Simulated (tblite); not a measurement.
# GFN1-xTB run of C3H5OS− (SMILES OC/C=C\[S-])

What is the energy change on altering one bond length of C3H5OS− at GFN1-xTB? Input form: an ASE script.

Program for the calculation: tblite 0.8.0.

8 further runs of the same task are left out: 8 set aside as unsound or not needed.

### Step 1. Starting point

The species is C3H5OS− (10 atoms), meant as a singlet with charge -1. As SMILES, `OC/C=C\[S-]`. Geometry: relaxed at GFN2-xTB. This is one conformer, not always the lowest.

Bond lengths: O1–C2 1.405 Å, C2–C3 1.503 Å, C3–C4 1.342 Å, C4–S5 1.716 Å, O1–H6 0.994 Å, C2–H7 1.102 Å, C2–H8 1.115 Å, C3–H9 1.086 Å, C4–H10 1.092 Å. Some angles: O1–C2–C3 114.5°, C2–C3–C4 125.0°, C3–C4–S5 127.8°, O1–C2–H7 106.9°, O1–C2–H8 109.1°, C3–C2–H7 109.8°, C3–C2–H8 109.5°, C2–O1–H6 104.1°, C2–C3–H9 115.6°, C4–C3–H9 119.4°.

### Step 2. Energy and forces at GFN1-xTB

Contents of geom.xyz:

```xyz
10

O     -1.524620    -0.817770    -0.192500
C     -0.336460    -0.915390     0.550880
C      0.525990     0.315020     0.512500
C      0.662350     1.126000    -0.548500
S     -0.101390     0.991710    -2.078870
H     -1.269030    -0.277190    -0.986250
H     -0.627060    -1.135450     1.590450
H      0.249550    -1.792010     0.188860
H      1.089290     0.521610     1.418040
H      1.331370     1.983460    -0.454600
```

Contents of calc.py:

```python
import json
import numpy as np
from ase.io import read
from tblite.ase import TBLite
from ase.units import kJ, mol as mol_
from ase.units import Debye

atoms = read("geom.xyz")
start = atoms.get_positions()

atoms.calc = TBLite(
    method="GFN1-xTB",
    charge=-1,
    multiplicity=1,
    accuracy=0.1,
    spin_polarization=1.0,
    verbosity=0,
)
print(f"Potential energy: {atoms.get_potential_energy() / (kJ / mol_):.6f} kJ/mol")
print(f"Dipole: {np.linalg.norm(atoms.get_dipole_moment()) / Debye:.4f} D")
print("Charges:", np.round(atoms.get_charges(), 4))
print("Forces (eV/angstrom):")
for a, F in zip(atoms, atoms.get_forces()):
    print(f"{a.symbol:<2} {F[0]:11.6f} {F[1]:11.6f} {F[2]:11.6f}")
json.dump(dict(energy=atoms.get_potential_energy(), forces=atoms.get_forces().tolist(), dipole=atoms.get_dipole_moment().tolist(), charges=atoms.get_charges().tolist(),
               symbols=atoms.get_chemical_symbols(), start=start.tolist(), final=atoms.positions.tolist()), open("results.json", "w"))
```

On the command line:

```sh
$ python calc.py
```

Output:

```text
Potential energy: -46235.061267 kJ/mol
Dipole: 5.7689 D
Charges: [-0.6207  0.2247 -0.2277  0.0506 -0.5625  0.296  -0.0352 -0.0386 -0.0322
 -0.0544]
Forces (eV/angstrom):
O    -0.520112   -0.340449    0.330237
C    -0.003233   -0.321737    0.079098
C     0.228160    0.083885    0.568560
C    -0.147685    0.346106   -0.942332
S    -0.313890   -0.299276    0.194340
H     0.398961    0.675251   -0.861526
H     0.075150   -0.064276    0.148865
H     0.048433   -0.118486    0.067058
H     0.038267   -0.048559    0.190213
H     0.195950    0.087541    0.225488
```

It took 0.46 s on 1 thread of Arm Neoverse V2, shared host; peak memory 0.094 GiB.

### Step 3. The distorted shape

Contents of input.xyz:

```xyz
10

O     -1.653974    -1.002312    -0.186744
C     -0.465814    -1.099932     0.556636
C      0.525990     0.315020     0.512500
C      0.662350     1.126000    -0.548500
S     -0.101390     0.991710    -2.078870
H     -1.398384    -0.461732    -0.980494
H     -0.756414    -1.319992     1.596206
H      0.120196    -1.976552     0.194616
H      1.089290     0.521610     1.418040
H      1.331370     1.983460    -0.454600
```

Contents of calc.py:

```python
"""GFN1-xTB energy and gradient with ASE"""
import json
import numpy as np
from ase.io import read
from tblite.ase import TBLite
from ase.units import kJ, mol as mol_
from ase.units import Debye

mol = read("input.xyz")
start = mol.get_positions()

mol.calc = TBLite(
    method="GFN1-xTB",
    charge=-1,
    multiplicity=1,
    accuracy=0.1,
    spin_polarization=1.0,
    verbosity=0,
)
print(f"Energy: {mol.get_potential_energy() / (kJ / mol_):.6f} kJ/mol")
print(f"Dipole: {np.linalg.norm(mol.get_dipole_moment()) / Debye:.4f} D")
print("Charges:", np.round(mol.get_charges(), 4))
print("Forces (eV/angstrom):")
for a, F in zip(mol, mol.get_forces()):
    print(f"{a.symbol:<2} {F[0]:11.6f} {F[1]:11.6f} {F[2]:11.6f}")
json.dump(dict(energy=mol.get_potential_energy(), forces=mol.get_forces().tolist(), dipole=mol.get_dipole_moment().tolist(), charges=mol.get_charges().tolist(),
               symbols=mol.get_chemical_symbols(), start=start.tolist(), final=mol.positions.tolist()), open("results.json", "w"))
```

On the command line:

```sh
$ python calc.py
```

Output:

```text
Energy: -46182.141711 kJ/mol
Dipole: 5.6382 D
Charges: [-0.5997  0.2005 -0.2379  0.0575 -0.5683  0.2952 -0.0315 -0.0355 -0.0315
 -0.0488]
Forces (eV/angstrom):
O     0.152941    0.279604    0.002980
C     1.655742    2.112067   -0.089409
C    -1.634110   -2.654867    0.618549
C    -0.498666   -0.086084   -0.979024
S    -0.326481   -0.356307    0.291212
H     0.215622    0.413620   -0.470578
H     0.227086    0.218372    0.075066
H     0.179728    0.331784    0.079030
H    -0.162163   -0.309110    0.190372
H     0.190302    0.050921    0.281802
```

Wall time 0.46 s (1 thread of Arm Neoverse V2, shared host); peak memory 0.093 GiB.

### Step 4. Results

At GFN1-xTB:

| quantity | value |
| --- | --- |
| first shape: total energy | -17.61000 Eh |
| first shape: largest force on an atom | 1.165 eV/Å |
| distorted shape: total energy | -17.58985 Eh |
| distorted shape: largest force on an atom | 3.178 eV/Å |
| energy change with the C2–C3 bond stretched from 1.503 to 1.729 Å | 0.548 eV |

What this shows: With the C2–C3 bond stretched from 1.503 to 1.729 Å the energy rises by 0.55 eV (52.9 kJ/mol). The first shape isn't relaxed at this level, so the change isn't measured from a minimum. The largest force (first shape) is 1.17 eV/Å: the shape isn't a stationary point for this species at this level. Mulliken charges (first shape) run from -0.62 on O1 to +0.30 on H6. Mulliken charges (distorted shape) run from -0.60 on O1 to +0.30 on H6.
